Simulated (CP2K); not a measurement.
# singlet Si2H5O−: levels of theory compared

Aim: a comparison of 3 runs (BLYP-D3(BJ)/DZVP-MOLOPT-SR-GTH, PBE/DZVP-MOLOPT-SR-GTH, PBE/TZV2P-MOLOPT-PBE-GTH) of singlet Si2H5O−. 

The calculation is run with CP2K 2026.2.

**1. The molecule**

Si2H5O− has 8 atoms, charge -1, and is taken as a singlet. As SMILES of the parent species, `[SiH2]O[SiH3]`. Geometry: relaxed at PBE0-D4/def2-TZVP. This is one conformer, not always the lowest. That shape belongs to the parent species and isn't relaxed for this state.

Bond lengths: Si1–O2 1.637 Å, O2–Si3 1.638 Å, Si1–H4 1.490 Å, Si1–H5 1.494 Å, Si3–H6 1.482 Å, Si3–H7 1.485 Å, Si3–H8 1.486 Å. Angles: Si1–O2–Si3 146.3°, O2–Si1–H4 107.9°, O2–Si1–H5 109.9°, O2–Si3–H6 108.1°, O2–Si3–H7 109.9°, O2–Si3–H8 110.1°, H4–Si1–H5 110.4°, H6–Si3–H7 109.7°, H6–Si3–H8 109.8°, H7–Si3–H8 109.2°.

**2. A single-point energy at BLYP-D3(BJ)/DZVP-MOLOPT-SR-GTH (core potential) (run 1)**

File gas.inp:

```
&GLOBAL
  PROJECT_NAME gas
  RUN_TYPE ENERGY
  PRINT_LEVEL MEDIUM
&END

&FORCE_EVAL
  METHOD QUICKSTEP
  &DFT
    BASIS_SET_FILE_NAME BASIS_MOLOPT
    POTENTIAL_FILE_NAME GTH_POTENTIALS
    CHARGE -1
    &QS
      METHOD GPW
      EPS_DEFAULT 1.0E-10
    &END
    &MGRID
      CUTOFF 400
      REL_CUTOFF 50
      NGRIDS 4
    &END
    &POISSON
      PERIODIC NONE
      POISSON_SOLVER WAVELET
    &END
    ! SCF settings
    &SCF
      SCF_GUESS ATOMIC
      EPS_SCF 1.0E-06
      MAX_SCF 30
      &OT
        MINIMIZER CG
        PRECONDITIONER FULL_SINGLE_INVERSE
      &END
      &OUTER_SCF
        EPS_SCF 1.0E-06
        MAX_SCF 5
      &END
    &END
    ! exchange and correlation
    &XC
      &XC_FUNCTIONAL BLYP
      &END
      &VDW_POTENTIAL
        POTENTIAL_TYPE PAIR_POTENTIAL
        &PAIR_POTENTIAL
          TYPE DFTD3(BJ)
          PARAMETER_FILE_NAME dftd3.dat
          REFERENCE_FUNCTIONAL BLYP
          R_CUTOFF 15
        &END
      &END
    &END
    &PRINT
      &MOMENTS
        PERIODIC F
        REFERENCE COM
        MAX_MOMENT 1
      &END
      &MO_CUBES
        NLUMO 3
        NHOMO -1
        WRITE_CUBE F
      &END
      &HIRSHFELD OFF
      &END
    &END
  &END
  &SUBSYS
    &CELL
      ABC 14.3 14.3 14.3
      PERIODIC NONE
    &END
    &COORD
      UNIT bohr
      Si    -2.4211171     1.7631145    -1.6363139
      O     -0.6657505    -0.5276115    -0.5232652
      Si     1.4456405    -1.3662720     1.5796221
      H     -3.5957709     0.8656835    -4.0319197
      H     -0.8326133     4.0477934    -2.1140366
      H      2.4413372    -3.8826313     0.8562349
      H      0.2609712    -1.5104581     4.1203588
      H      3.5415357     0.5026671     1.6436838
    &END
    &TOPOLOGY
      &CENTER_COORDINATES
      &END
    &END
    &KIND Si
      BASIS_SET DZVP-MOLOPT-SR-GTH-q4
      POTENTIAL GTH-BLYP-q4
    &END
    &KIND O
      BASIS_SET DZVP-MOLOPT-SR-GTH-q6
      POTENTIAL GTH-BLYP-q6
    &END
    &KIND H
      BASIS_SET DZVP-MOLOPT-SR-GTH-q1
      POTENTIAL GTH-BLYP-q1
    &END
  &END
&END
```

On the command line:

```
$ OMP_NUM_THREADS=1 cp2k.psmp -i gas.inp -o gas.out
```

What it wrote:

```text
CP2K| version string:                                       CP2K version 2026.2
[...]
 GLOBAL| Method name                                                        CP2K
[...]
 GLOBAL| Run type                                                         ENERGY
[...]
 DFT| Spin restricted Kohn-Sham (RKS) calculation                            RKS
 DFT| Multiplicity                                                             1
[...]
 DFT| Charge                                                                  -1
[...]
 FUNCTIONAL| BECKE88:
 FUNCTIONAL| LYP:
[...]
 QS| Method:                                                                 GPW
[...]
 QS| Density cutoff [a.u.]:                                                200.0
[...]
 QS| Relative density cutoff [a.u.]:                                        25.0
[...]
                             - Atoms:                                          8
[...]
                             - Spherical basis functions:                     64
[...]
 Number of electrons:                                                         20
[...]
     1 OT CG       0.80E-01    3.5     0.13572308       -25.1810876436 -2.52E+01
[...]
  *** SCF run converged in    10 steps ***
[...]
  Overlap energy of the core charge distribution:               0.00000005475289
  Self energy of the core charge distribution:                -69.28802294717758
  Core Hamiltonian energy:                                     19.28808306131477
  Hartree energy:                                              31.15295946858219
  Exchange-correlation energy:                                 -7.91409294476608
  Dispersion energy:                                           -0.01217710544845
  Total energy:                                               -26.77325041274227
[...]
 ENERGY| Total FORCE_EVAL ( QS ) energy [hartree]            -26.773250412742268
[...]
```

Wall time 3 min (1 thread of AMD EPYC 9B45 (Zen 5), shared host); peak memory 2 GiB.

**3. The energy at PBE/DZVP-MOLOPT-SR-GTH (core potential) (run 2)**

File molecule.xyz:

```xyz
8

Si    -1.281200     0.933000    -0.865900
O     -0.352300    -0.279200    -0.276900
Si     0.765000    -0.723000     0.835900
H     -1.902800     0.458100    -2.133600
H     -0.440600     2.142000    -1.118700
H      1.291900    -2.054600     0.453100
H      0.138100    -0.799300     2.180400
H      1.874100     0.266000     0.869800
```

File mol.inp:

```
&FORCE_EVAL
 METHOD Quickstep
 &DFT
  BASIS_SET_FILE_NAME BASIS_MOLOPT
  POTENTIAL_FILE_NAME GTH_POTENTIALS
  CHARGE -1
  MULTIPLICITY 1
  &QS
   METHOD GPW
   EPS_DEFAULT 1.0E-10
  &END QS
  ! real-space grids
  &MGRID
   CUTOFF 400
   REL_CUTOFF 50
   NGRIDS 4
  &END MGRID
  &POISSON
   PERIODIC NONE
   POISSON_SOLVER WAVELET
  &END POISSON
  &SCF
   SCF_GUESS ATOMIC
   EPS_SCF 1.0E-06
   MAX_SCF 80
   ADDED_MOS 3
   &DIAGONALIZATION
    ALGORITHM STANDARD
   &END DIAGONALIZATION
   &MIXING
    METHOD BROYDEN_MIXING
    ALPHA 0.3
    NBUFFER 8
   &END MIXING
  &END SCF
  &XC
   &XC_FUNCTIONAL PBE
   &END XC_FUNCTIONAL
  &END XC
  ! extra output
  &PRINT
   &MOMENTS
    PERIODIC F
    REFERENCE COM
    MAX_MOMENT 1
   &END MOMENTS
   &MO ON
    ENERGIES T
    OCCUPATION_NUMBERS T
    NDIGITS 6
    &EACH
     QS_SCF 0
    &END EACH
    ADD_LAST NUMERIC
   &END MO
   &HIRSHFELD OFF
   &END HIRSHFELD
  &END PRINT
 &END DFT
 &SUBSYS
  &CELL
   ABC [angstrom] 14.3 14.3 14.3
   PERIODIC NONE
  &END CELL
  &TOPOLOGY
   COORD_FILE_NAME molecule.xyz
   COORD_FILE_FORMAT XYZ
   &CENTER_COORDINATES
   &END CENTER_COORDINATES
  &END TOPOLOGY
  &KIND Si
   BASIS_SET DZVP-MOLOPT-SR-GTH-q4
   POTENTIAL GTH-PBE-q4
  &END KIND
  &KIND O
   BASIS_SET DZVP-MOLOPT-SR-GTH-q6
   POTENTIAL GTH-PBE-q6
  &END KIND
  &KIND H
   BASIS_SET DZVP-MOLOPT-SR-GTH-q1
   POTENTIAL GTH-PBE-q1
  &END KIND
 &END SUBSYS
&END FORCE_EVAL

&GLOBAL
 PROJECT_NAME mol
 RUN_TYPE ENERGY
 PRINT_LEVEL MEDIUM
&END GLOBAL
```

On the command line:

```
$ OMP_NUM_THREADS=1 cp2k.psmp -i mol.inp > mol.out 2>&1
```

What it wrote:

```text
CP2K| version string:                                       CP2K version 2026.2
[...]
 GLOBAL| Method name                                                        CP2K
[...]
 GLOBAL| Run type                                                         ENERGY
[...]
 DFT| Spin restricted Kohn-Sham (RKS) calculation                            RKS
 DFT| Multiplicity                                                             1
[...]
 DFT| Charge                                                                  -1
[...]
 FUNCTIONAL| PBE:
 QS| Method:                                                                 GPW
[...]
 QS| Density cutoff [a.u.]:                                                200.0
[...]
 QS| Relative density cutoff [a.u.]:                                        25.0
[...]
                             - Atoms:                                          8
[...]
                             - Spherical basis functions:                     64
[...]
 Number of electrons:                                                         20
[...]
     1 NoMix/Diag. 0.30E+00    3.6     1.41310123       -26.3885275315 -2.64E+01
[...]
    22 Broy./Diag. 0.30E+00    3.8     0.00000100       -26.8144672542 -5.20E-07
  *** SCF run converged in    22 steps ***
[...]
  Overlap energy of the core charge distribution:               0.00000005526089
  Self energy of the core charge distribution:                -69.09456172962788
  Core Hamiltonian energy:                                     19.16978076476177
  Hartree energy:                                              31.05549358465412
  Exchange-correlation energy:                                 -7.94517992927550
  Total energy:                                               -26.81446725422660
[...]
 ENERGY| Total FORCE_EVAL ( QS ) energy [hartree]            -26.814467254226599
[...]
```

It took 83 s on 1 thread of AMD EPYC 9B45 (Zen 5), shared host; peak memory 3.8 GiB.

**4. A single-point energy at PBE/TZV2P-MOLOPT-PBE-GTH (core potential) (run 3)**

molecule.xyz is that of step 3.

File gas.inp:

```
&GLOBAL
 PROJECT_NAME gas
 RUN_TYPE ENERGY
 PRINT_LEVEL MEDIUM
&END GLOBAL
&FORCE_EVAL
 METHOD QUICKSTEP
 &DFT
  BASIS_SET_FILE_NAME BASIS_MOLOPT_UZH
  POTENTIAL_FILE_NAME POTENTIAL_UZH
  CHARGE -1
  MULTIPLICITY 1
  # Quickstep
  &QS
   METHOD GPW
   EPS_DEFAULT 1.0E-10
  &END QS
  # plane-wave cutoff in Ry
  &MGRID
   CUTOFF 400
   REL_CUTOFF 50
   NGRIDS 4
  &END MGRID
  # isolated system
  &POISSON
   PERIODIC NONE
   POISSON_SOLVER WAVELET
  &END POISSON
  &SCF
   SCF_GUESS ATOMIC
   EPS_SCF 1.0E-06
   MAX_SCF 150
   ADDED_MOS 3
   &DIAGONALIZATION
    ALGORITHM STANDARD
   &END DIAGONALIZATION
   &MIXING
    METHOD PULAY_MIXING
    ALPHA 0.4
    NBUFFER 8
   &END MIXING
  &END SCF
  # exchange and correlation
  &XC
   &XC_FUNCTIONAL PBE
   &END XC_FUNCTIONAL
  &END XC
  &PRINT
   &MOMENTS
    PERIODIC F
    REFERENCE COM
    MAX_MOMENT 1
   &END MOMENTS
   &MO ON
    ENERGIES T
    OCCUPATION_NUMBERS T
    NDIGITS 6
    &EACH
     QS_SCF 0
    &END EACH
    ADD_LAST NUMERIC
   &END MO
   &HIRSHFELD OFF
   &END HIRSHFELD
  &END PRINT
 &END DFT
 &SUBSYS
  &CELL
   ABC [angstrom] 14.3 14.3 14.3
   PERIODIC NONE
  &END CELL
  &TOPOLOGY
   COORD_FILE_NAME molecule.xyz
   COORD_FILE_FORMAT XYZ
   &CENTER_COORDINATES
   &END CENTER_COORDINATES
  &END TOPOLOGY
  &KIND Si
   BASIS_SET TZV2P-MOLOPT-PBE-GTH-q4
   POTENTIAL GTH-PBE-q4
  &END KIND
  &KIND O
   BASIS_SET TZV2P-MOLOPT-PBE-GTH-q6
   POTENTIAL GTH-PBE-q6
  &END KIND
  &KIND H
   BASIS_SET TZV2P-MOLOPT-PBE-GTH-q1
   POTENTIAL GTH-PBE-q1
  &END KIND
 &END SUBSYS
&END FORCE_EVAL
```

On the command line:

```
$ OMP_NUM_THREADS=1 cp2k.psmp -i gas.inp -o gas.out
```

What it wrote:

```text
CP2K| version string:                                       CP2K version 2026.2
[...]
 GLOBAL| Method name                                                        CP2K
[...]
 GLOBAL| Run type                                                         ENERGY
[...]
 DFT| Spin restricted Kohn-Sham (RKS) calculation                            RKS
 DFT| Multiplicity                                                             1
[...]
 DFT| Charge                                                                  -1
[...]
 FUNCTIONAL| PBE:
 QS| Method:                                                                 GPW
[...]
 QS| Density cutoff [a.u.]:                                                200.0
[...]
 QS| Relative density cutoff [a.u.]:                                        25.0
[...]
                             - Atoms:                                          8
[...]
                             - Spherical basis functions:                    157
[...]
 Number of electrons:                                                         20
[...]
     1 NoMix/Diag. 0.40E+00    3.9     0.90065490       -26.7549606054 -2.68E+01
[...]
    21 Pulay/Diag. 0.40E+00    3.3     0.00000063       -26.8458315817  1.47E-07
  *** SCF run converged in    21 steps ***
[...]
  Overlap energy of the core charge distribution:               0.00000005592192
  Self energy of the core charge distribution:                -69.08997793417230
  Core Hamiltonian energy:                                     19.00887646995177
  Hartree energy:                                              31.14835220940350
  Exchange-correlation energy:                                 -7.91308238284536
  Total energy:                                               -26.84583158174047
[...]
 ENERGY| Total FORCE_EVAL ( QS ) energy [hartree]            -26.845831581740473
[...]
```

It took 74 s on 1 thread of AMD EPYC 9B45 (Zen 5), shared host; peak memory 3.5 GiB.

**5. Overview of the runs**

| run | level | core potential | iteration cap | energy (Eh) | HOMO energy (eV) | LUMO energy (eV) | HOMO–LUMO gap (eV) | wall time |
| --- | --- | --- | --- | --- | --- | --- | --- | --- |
| 1 | BLYP-D3(BJ)/DZVP-MOLOPT-SR-GTH (core potential) | GTH-BLYP | 30 | -26.773250 | 3.05 | 4.03 | 0.98 | 3 min |
| 2 | PBE/DZVP-MOLOPT-SR-GTH (core potential) | GTH-PBE | 80 | -26.814467 | 2.84 | 3.79 | 0.95 | 83 s |
| 3 | PBE/TZV2P-MOLOPT-PBE-GTH (core potential) | GTH-PBE | 150 | -26.845832 | 2.29 | 3.22 | 0.93 | 74 s |

**6. Summary of results**

```
                                                    quantity         value
                                         run 3: total energy  -26.84583 Eh
                                          run 3: HOMO energy       2.29 eV
                                          run 3: LUMO energy       3.22 eV
run 3: HOMO–LUMO gap (to an unbound level, set by the basis)       0.93 eV
```

What this shows: The HOMO–LUMO gap runs from 0.93 eV (PBE/TZV2P-MOLOPT-PBE-GTH) to 0.98 eV (BLYP-D3(BJ)/DZVP-MOLOPT-SR-GTH). The two ends differ in method and basis. The empty levels of an anion lie above zero and hang on the basis. Totals of different functionals can't be ranked against each other. In all runs the HOMO lies above zero, from self-interaction, a short basis or an electron that isn't bound. All runs together took 5.6 min, the longest 3 min.
